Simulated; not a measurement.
Input file:

```yaml
crystal:
  periodic: [false, false, false]
  atoms:
    - {symbol: Al, position_ang: [0.000000, -0.618067, 0.625527]}
    - {symbol: O, position_ang: [0.000000, 0.622582, 1.860209]}
    - {symbol: Cl, position_ang: [0.000000, 0.189419, -1.315542]}
basis:
  gaussian: {orbitals: STO-3G}
total_charge: 1
magnetization: {spin_polarized: false, initial_magnetization: 1}
correlation: {method: ccsdt_q_b, electrons: outside_noble_gas, diis_vectors: 2}
scf: {lower_state_search: full}
```

```sh
$ dft run in.yaml --threads 1 --pin off --events-out ev --progress --plain --max-ram 2393MiB
```

Output:

```
398 factors; integrals over basis functions are off by at most 2.9e-8 eV
mean field evaluation 1: about -20874.0433 eV, gradient 2.8e1 eV
mean field evaluation 2: about -20874.0513 eV, gradient 2.8e1 eV
mean field evaluation 4: about -20877.3485 eV, gradient 7.8e0 eV
mean field evaluation 8: about -20878.3166 eV, gradient 7.8e-1 eV
mean field evaluation 16: about -20878.3298 eV, gradient 2.4e-6 eV
mean field evaluation 32: about -20878.3298 eV, gradient 2.0e-4 eV
mean field evaluation 64: about -20878.3085 eV, gradient 2.2e-1 eV
mean field evaluation 96: about -20816.7817 eV, gradient 8.8e1 eV
mean field evaluation 128: about -20874.3768 eV, gradient 8.5e0 eV
mean field evaluation 160: about -20878.3120 eV, gradient 2.3e-1 eV
...
cycle  69  -2.46776459 eV  change    3.2e-7 eV  update   1.7e-6
cycle  70  -2.46776615 eV  change   -1.6e-6 eV  update   1.5e-6
cycle  71  -2.46776554 eV  change    6.1e-7 eV  update   1.3e-6
cycle  72  -2.46776649 eV  change   -9.5e-7 eV  update   1.2e-6
cycle  73  -2.46776708 eV  change   -5.9e-7 eV  update   9.6e-7
cycle  74  -2.46776666 eV  change    4.3e-7 eV  update   8.8e-7
cycle  75  -2.46776734 eV  change   -6.8e-7 eV  update   7.4e-7
cycle  76  -2.46776720 eV  change    1.3e-7 eV  update   6.8e-7
cycle   1  -2.46776617 eV  update   5.8e-7
cycle   2  -2.46776593 eV  change    2.5e-7 eV  update   4.9e-7
perturbative correction 0.00288090 eV, 0.0001058713 hartree
Total energy: -20880.72802778 eV, -767.3526015553 hartree
```

Ran on 1 thread of Intel Xeon, shared host: 20 s wall, 0.18 GiB peak host memory.
